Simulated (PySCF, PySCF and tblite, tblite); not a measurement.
**C4H9N: a path driven as rotation about a bond, and NMR exchange**

How fast is rotation about a bond in C4H9N (`CN=C(C)C`), and when do the exchanging lines merge?

Computed with tblite 0.8.0 (tight binding) and PySCF 2.14.0 (DFT, with response routines of our own); each step states its level. Atoms count from 0 throughout.

## Step 1: The molecule as given

14 atoms, charge 0, multiplicity 1; geometry from: force field or distance geometry start.

Bonds of the start (Å): C0–H5 1.09, C0–H6 1.10, C0–H7 1.09, C0–N1 1.47, C2–C3 1.51, C2–C4 1.52, C3–H10 1.09, C3–H8 1.11, C3–H9 1.08, C4–H11 1.10, C4–H12 1.09, C4–H13 1.08, N1–C2 1.28.

## Step 2: GFN2-xTB relaxation, start minimum

Job settings and geometry (Å):

```
{"job": {"xc": "GFN2-xTB", "basis": "xTB", "kind": "relax"}, "charge": 0, "multiplicity": 1}
C      1.867300    -0.592700    -0.506700
N      0.437600    -0.880700    -0.674900
C     -0.406700    -0.123800    -0.077000
C     -0.066000     1.082900     0.762500
C     -1.881200    -0.447000    -0.232100
H      2.152600    -0.583900     0.544600
H      2.124100     0.366200    -0.978700
H      2.448200    -1.366600    -0.998600
H      0.455400     0.739000     1.676700
H      0.571000     1.760800     0.216100
H     -0.975300     1.609400     1.062400
H     -2.394700     0.401400    -0.698700
H     -2.021100    -1.327100    -0.859700
H     -2.311800    -0.638300     0.741900
```

Run with:

```sh
$ OMP_NUM_THREADS=1 python ens_run.py task.json out
```

This one command runs the whole study; its stages follow in the order run.

Output:

```text
step      E/eV     max force
  0    -436.85724    1.355
  1    -436.89342    0.882
  2    -436.90447    0.281
  3    -436.90972    0.249
  4    -436.91566    0.164
  5    -436.91739    0.120
  6    -436.91949    0.083
  7    -436.92007    0.053
  8    -436.92053    0.057
  9    -436.92089    0.050
 10    -436.92124    0.046
 11    -436.92149    0.036
 12    -436.92171    0.049
 13    -436.92197    0.063
 14    -436.92234    0.062
 15    -436.92277    0.054
 16    -436.92312    0.047
 17    -436.92335    0.032
 18    -436.92347    0.030
 19    -436.92354    0.018
 20    -436.92358    0.017
 21    -436.92360    0.015
 22    -436.92363    0.015
 23    -436.92365    0.015
 24    -436.92368    0.014
 25    -436.92369    0.010
 26    -436.92371    0.011
 27    -436.92373    0.010
 28    -436.92374    0.011
 29    -436.92376    0.013
 30    -436.92378    0.013
 31    -436.92380    0.011
 32    -436.92381    0.010
 33    -436.92383    0.009
 34    -436.92384    0.009
 35    -436.92385    0.010
 36    -436.92387    0.011
 37    -436.92389    0.013
 38    -436.92390    0.014
 39    -436.92392    0.014
 40    -436.92394    0.013
 41    -436.92395    0.014
 42    -436.92397    0.013
 43    -436.92399    0.017
 44    -436.92401    0.020
 45    -436.92405    0.020
 46    -436.92410    0.025
 47    -436.92417    0.025
 48    -436.92423    0.016
 49    -436.92427    0.013
 50    -436.92429    0.010
 51    -436.92430    0.008
 52    -436.92431    0.007
 53    -436.92431    0.005
 54    -436.92431    0.005
 55    -436.92431    0.004
 56    -436.92432    0.004
 57    -436.92432    0.005
 58    -436.92432    0.005
 59    -436.92432    0.004
 60    -436.92432    0.004
 61    -436.92433    0.004
 62    -436.92433    0.005
 63    -436.92433    0.005
 64    -436.92434    0.005
 65    -436.92434    0.005
 66    -436.92434    0.006
 67    -436.92435    0.007
 68    -436.92435    0.006
 69    -436.92436    0.005
 70    -436.92436    0.005
 71    -436.92437    0.006
 72    -436.92437    0.007
 73    -436.92437    0.004
 74    -436.92438    0.004
 75    -436.92438    0.005
 76    -436.92438    0.005
 77    -436.92439    0.005
 78    -436.92439    0.005
 79    -436.92440    0.007
 80    -436.92441    0.008
 81    -436.92442    0.009
 82    -436.92443    0.006
 83    -436.92443    0.004
 84    -436.92443    0.003
 85    -436.92443    0.003
```

Gain 0.067 eV; displacement 0.06 Å root mean square.

## Step 3: Relaxed scan, rotation

Job settings and geometry (Å):

```
{"job": {"xc": "GFN2-xTB", "basis": "xTB", "coordinate": [["t", [3, 2, 1, 0], 0.5], ["t", [4, 2, 1, 0], 0.5]], "kind": "drive"}, "charge": 0, "multiplicity": 1}
C      1.852904    -0.614359    -0.500513
N      0.444832    -0.864480    -0.626775
C     -0.406000    -0.118638    -0.070511
C     -0.089888     1.090246     0.771859
C     -1.855202    -0.443742    -0.249388
H      2.177962    -0.624926     0.544866
H      2.129697     0.355977    -0.924758
H      2.379113    -1.399368    -1.042642
H      0.530058     0.798575     1.620243
H      0.480168     1.810936     0.184744
H     -0.994592     1.565588     1.138936
H     -2.369739     0.395698    -0.714858
H     -1.963306    -1.325388    -0.873369
H     -2.316684    -0.626593     0.720001
```

Output:

```text
point  coordinate     E/eV
  0    103.700     -436.85824
  1    117.600     -436.66615
  2    132.000     -436.37158
  3    148.500     -436.03915
  4    165.000     -436.02686
  5    180.000     -436.02435
  6    195.000     -436.02829
  7    212.400     -436.12541
  8    227.700     -436.44756
  9    241.800     -436.69487
 10    255.800     -436.84150
 11    269.900     -436.88459
```

The highest point is number 5, 19.2 kcal/mol above the first.

## Step 4: Nudged elastic band, leg 1

Changed since step 3:

```diff
@@ -1,2 +1,2 @@
-{"job": {"xc": "GFN2-xTB", "basis": "xTB", "coordinate": [["t", [3, 2, 1, 0], 0.5], ["t", [4, 2, 1, 0], 0.5]], "kind": "drive"}, "charge": 0, "multiplicity": 1}
+{"job": {"xc": "GFN2-xTB", "basis": "xTB", "kind": "neb"}, "charge": 0, "multiplicity": 1}
 C      1.852904    -0.614359    -0.500513
```

Output:

```text
image   E - E0 / eV
  0       0.0000
  1       0.2366
  2       0.8412
  3       0.1537
  4       0.0399
  5       0.0093
  6      -0.0000
```

The run did not converge, so its numbers are no properties of the molecule.

## Step 5: Saddle search, leg 1

Job settings and geometry (Å):

```
{"job": {"xc": "GFN2-xTB", "basis": "xTB", "kind": "saddle"}, "charge": 0, "multiplicity": 1}
C      1.955033    -0.893094    -0.666967
N      0.747403    -0.314153    -0.314189
C     -0.321964     0.143019     0.087364
C     -0.402384     1.407930     0.930140
C     -1.665617    -0.480378    -0.242388
H      2.454506    -1.247831     0.239418
H      2.612787    -0.150248    -1.134669
H      1.841513    -1.747923    -1.358287
H      0.163686     1.273088     1.849403
H      0.043616     2.237993     0.385974
H     -1.430897     1.654977     1.175307
H     -2.284748     0.234377    -0.781031
H     -1.533224    -1.371179    -0.849716
H     -2.179709    -0.746577     0.679643
```

Output:

```text
step      E/eV     max force
  0    -436.02435   0.1604
  1    -436.02894   0.1579
  2    -436.03590   0.2680
  3    -436.03586   0.2587
  4    -436.05317   0.4359
  5    -436.04134   0.3311
  6    -436.04836   0.4011
  7    -436.05681   0.4641
  8    -436.06641   0.5147
  9    -436.07706   0.5591
 10    -436.08830   0.5900
 11    -436.09774   0.5946
 12    -436.10777   0.5892
 13    -436.12240   0.5715
 14    -436.14574   0.5173
 15    -436.18683   0.4043
 16    -436.23971   0.3566
 17    -436.29648   0.3273
 18    -436.36022   0.3926
 19    -436.35451   0.5691
 20    -436.41603   0.3894
 21    -436.49557   0.2987
 22    -436.55009   0.2916
 23    -436.60804   0.3290
 24    -436.66591   0.2819
 25    -436.72261   0.2657
 26    -436.78067   0.1585
 27    -436.81583   0.1718
 28    -436.83796   0.3477
 29    -436.82701   0.1050
 30    -436.84086   0.1503
 31    -436.85026   0.0514
 32    -436.85124   0.1820
 33    -436.85271   0.0250
 34    -436.85249   0.0603
 35    -436.85313   0.0111
 36    -436.85273   0.0098
 37    -436.85222   0.0340
 38    -436.85250   0.0058
 39    -436.85226   0.0109
 40    -436.85214   0.0122
 41    -436.85212   0.0024
lowest wavenumbers (cm-1): -141.9 42.7 102.4 258.1 303.6 390.9
```

Point group Cs; 1 imaginary mode, 142i cm⁻¹, carried by H8, H9, H10. It was not shown to link both ends.

## Step 6: Saddle search, leg 1

Job settings and geometry (Å):

```
{"job": {"xc": "GFN2-xTB", "basis": "xTB", "kind": "saddle"}, "charge": 0, "multiplicity": 1}
C      1.933913    -0.890598    -0.681583
N      0.853491    -0.188588    -0.137132
C     -0.319799     0.103181     0.096983
C     -0.408040     1.341195     0.972425
C     -1.670351    -0.475234    -0.296758
H      2.531546    -1.151640     0.196596
H      2.489899    -0.114521    -1.215902
H      1.844793    -1.781057    -1.333197
H      0.258400     1.211120     1.823491
H     -0.025784     2.189740     0.407265
H     -1.414480     1.544157     1.310955
H     -2.223847     0.267697    -0.876084
H     -1.588175    -1.394302    -0.870312
H     -2.261568    -0.661150     0.603254
```

Output:

```text
step      E/eV     max force
  0    -436.08328   0.7905
  1    -436.02548   0.3915
  2    -435.98722   0.3314
  3    -435.96644   0.3887
  4    -435.98964   0.4563
  5    -436.00788   0.5024
  6    -436.03140   0.0884
  7    -436.03181   0.2587
  8    -436.03327   0.0471
  9    -436.03564   0.0753
 10    -436.03747   0.1517
 11    -436.03679   0.0280
 12    -436.03826   0.0341
 13    -436.03949   0.0559
 14    -436.04095   0.0425
 15    -436.04296   0.0644
 16    -436.04493   0.0441
 17    -436.04742   0.1048
 18    -436.04612   0.0232
 19    -436.04762   0.0438
 20    -436.04895   0.0556
 21    -436.05038   0.0398
 22    -436.05207   0.0699
 23    -436.05344   0.0759
 24    -436.05415   0.1337
 25    -436.05416   0.0248
 26    -436.05478   0.0169
 27    -436.05553   0.0424
 28    -436.05509   0.0119
 29    -436.05546   0.0164
 30    -436.05578   0.0203
 31    -436.05611   0.0149
 32    -436.05647   0.0269
 33    -436.05685   0.0201
 34    -436.05716   0.0324
 35    -436.05737   0.0226
 36    -436.05752   0.0187
 37    -436.05757   0.0093
 38    -436.05752   0.0431
 39    -436.05753   0.0280
 40    -436.05758   0.0119
 41    -436.05760   0.0035
lowest wavenumbers (cm-1): -409.1 62.6 65.9 129.3 201.4 354.6
```

Point group Cs; 1 imaginary mode, 409i cm⁻¹, carried by N1, C0. Steps downhill from it reached both ends.

At the saddle the angle C0–N1–C2 (179°) is nearly straight.

## Step 7: DFT refinement, start: B3LYP-D3(BJ)/def2-SVP

Job settings and geometry (Å):

```
{"job": {"xc": "B3LYP", "basis": "def2-SVP", "kind": "refine"}, "charge": 0, "multiplicity": 1}
C      1.852904    -0.614359    -0.500513
N      0.444832    -0.864480    -0.626775
C     -0.406000    -0.118638    -0.070511
C     -0.089888     1.090246     0.771859
C     -1.855202    -0.443742    -0.249388
H      2.177962    -0.624926     0.544866
H      2.129697     0.355977    -0.924758
H      2.379113    -1.399368    -1.042642
H      0.530058     0.798575     1.620243
H      0.480168     1.810936     0.184744
H     -0.994592     1.565588     1.138936
H     -2.369739     0.395698    -0.714858
H     -1.963306    -1.325388    -0.873369
H     -2.316684    -0.626593     0.720001
```

Output:

```text
step      E/eV     max force
  0     -5780.77817   0.8171
  1     -5780.83404   0.2120
  2     -5780.83536   0.0799
  3     -5780.83539   0.1021
  4     -5780.83575   0.0226
  5     -5780.83579   0.0292
  6     -5780.83581   0.0059
```

Wall time 45 s (1 thread of Arm Neoverse V1, shared host); peak memory 0.56 GiB.

Relaxing gained 0.058 eV and moved the atoms by 0.04 Å on average (rms).

DFT refinement, saddle of leg 1: B3LYP-D3(BJ)/def2-SVP:

Job settings and geometry (Å):

```
{"job": {"xc": "B3LYP", "basis": "def2-SVP", "kind": "refine"}, "charge": 0, "multiplicity": 1}
C      1.954338    -0.804425    -0.800323
N      0.757692    -0.313567    -0.306626
C     -0.307447     0.129751     0.119206
C     -0.412999     1.432526     0.892092
C     -1.635252    -0.583042    -0.066742
H      2.397731    -1.440123    -0.030486
H      2.672787    -0.000775    -1.027744
H      1.812116    -1.419279    -1.703340
H     -0.817063     1.243364     1.884741
H      0.563359     1.898763     0.987235
H     -1.087077     2.114737     0.377894
H     -2.328902     0.060692    -0.604139
H     -1.497586    -1.504623    -0.624883
H     -2.071699    -0.813999     0.903117
```

Output:

```text
step      E/eV     max force
  0     -5779.73733   0.6785
  1     -5779.79843   0.2098
  2     -5779.79672   0.2187
  3     -5779.79615   0.1587
  4     -5779.79576   0.2187
  5     -5779.79707   0.1546
  6     -5779.79850   0.1008
  7     -5779.79821   0.0884
  8     -5779.79871   0.0507
  9     -5779.79890   0.0656
 10     -5779.79874   0.0968
 11     -5779.79892   0.0768
 12     -5779.79910   0.0491
 13     -5779.79921   0.0240
 14     -5779.79923   0.0111
```

Wall time 96 s (1 thread of Arm Neoverse V1, shared host); peak memory 0.56 GiB.

Relaxing gained 0.062 eV and moved the atoms by 0.03 Å on average (rms).

## Step 8: Shieldings, start: PBE0/pcSseg-1 in dichloromethane

Job settings and geometry (Å):

```
{"job": {"kind": "nmr", "xc": "PBE0", "basis": "pcSseg-1", "solvent": "dichloromethane", "pop": false}, "charge": 0, "multiplicity": 1}
C      1.848641    -0.608514    -0.493024
N      0.438364    -0.898363    -0.646052
C     -0.418034    -0.139040    -0.084319
C     -0.066862     1.075589     0.753490
C     -1.882915    -0.449853    -0.249851
H      2.171508    -0.636955     0.565545
H      2.118134     0.393188    -0.879482
H      2.446413    -1.350211    -1.043332
H      0.568284     0.789355     1.608981
H      0.513941     1.803312     0.161587
H     -0.960453     1.582936     1.142276
H     -2.411359     0.399767    -0.716792
H     -2.007046    -1.344635    -0.873276
H     -2.359295    -0.617048     0.732084
```

Output:

```text
coarse grid: 10992 points
cycle   1  E = -212.2279248531  dE =  3.014e-01  |g| = 3.913e-01  |ddm| = 3.109e+00
cycle   2  E = -212.2095364391  dE =  1.839e-02  |g| = 5.056e-01  |ddm| = 8.309e-01
cycle   3  E = -212.2647606794  dE = -5.522e-02  |g| = 1.076e-01  |ddm| = 4.648e-01
cycle   4  E = -212.2671804810  dE = -2.420e-03  |g| = 2.862e-02  |ddm| = 8.713e-02
cycle   5  E = -212.2673678787  dE = -1.874e-04  |g| = 3.003e-03  |ddm| = 2.699e-02
cycle   6  E = -212.2673696964  dE = -1.818e-06  |g| = 7.705e-04  |ddm| = 3.750e-03
final grid: 104176 points
cycle   7  E = -212.2969092570  dE = -4.044e-05  |g| = 7.141e-03  |ddm| = 2.643e-02
cycle   8  E = -212.2969087533  dE =  5.037e-07  |g| = 7.408e-03  |ddm| = 1.213e-02
cycle   9  E = -212.2969224295  dE = -1.368e-05  |g| = 4.670e-04  |ddm| = 5.779e-03
cycle  10  E = -212.2969224525  dE = -2.301e-08  |g| = 3.529e-04  |ddm| = 5.242e-04
cycle  11  E = -212.2969224790  dE = -2.647e-08  |g| = 4.782e-05  |ddm| = 2.733e-04
cycle  12  E = -212.2969224794  dE = -4.449e-10  |g| = 1.732e-05  |ddm| = 5.801e-05
converged SCF energy = -212.2969224794

GIAO shielding tensors (ppm)
atom      isotropic    diamagn.    paramagn.     s11        s22        s33       span
  0 C      144.951     248.676    -103.725    128.176    130.656    176.022     47.845
  1 N      -84.482     330.423    -414.905   -398.907    -99.033    244.495    643.402
  2 C        4.087     256.035    -251.947   -105.677     -6.624    124.563    230.240
  3 C      165.932     252.097     -86.165    150.665    165.270    181.861     31.196
  4 C      151.604     248.630     -97.026    127.429    140.067    187.316     59.887
  5 H       28.414      30.428      -2.014     24.824     27.496     32.921      8.097
  6 H       28.417      30.454      -2.037     24.819     27.541     32.892      8.072
  7 H       27.625      28.995      -1.370     23.976     26.891     32.009      8.033
  8 H       29.475      30.713      -1.238     25.536     28.132     34.756      9.220
  9 H       29.465      30.701      -1.236     25.526     28.121     34.746      9.220
 10 H       29.420      30.545      -1.125     25.511     29.317     33.430      7.918
 11 H       28.988      28.941       0.047     26.025     27.828     33.112      7.088
 12 H       29.487      29.487       0.000     26.053     28.028     34.380      8.328
 13 H       28.987      28.942       0.045     26.027     27.820     33.115      7.088
```

It took 9.1 s on 1 thread of Arm Neoverse V1, shared host; peak memory 0.71 GiB.

This run: HOMO -6.99 eV, LUMO 0.22 eV; dipole 2.80 D.

[end of part 1 of 3]
